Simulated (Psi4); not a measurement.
Here is a job for Psi4.
```
memory 2 GB

molecule {
-1 1
C     1.17191809   -0.13861492    0.23335589
C    -0.34359491   -0.31108949    0.15398349
O    -1.03045264    0.58901072   -0.50055513
H     1.62084732   -0.94877495    0.80144225
H     1.59524001   -0.12379096   -0.76860675
H     1.41159131    0.81016619    0.70845745
H    -0.76636098   -0.42127018    1.18828914
H    -0.58763560   -1.33018941   -0.24917730
}

set {
  basis aug-cc-pvdz
}

energy('r2scan')
print_variables()
```

Question: What does this run give for the total energy, nuclear repulsion energy, number of basis functions?

Answer: 
```yaml
total_energy: -154.3518 Eh
nuclear_repulsion_energy: 75.1043 Eh
number_of_basis_functions: 114
```

A gas-phase anion may not be bound at this level; its values then depend on the basis.
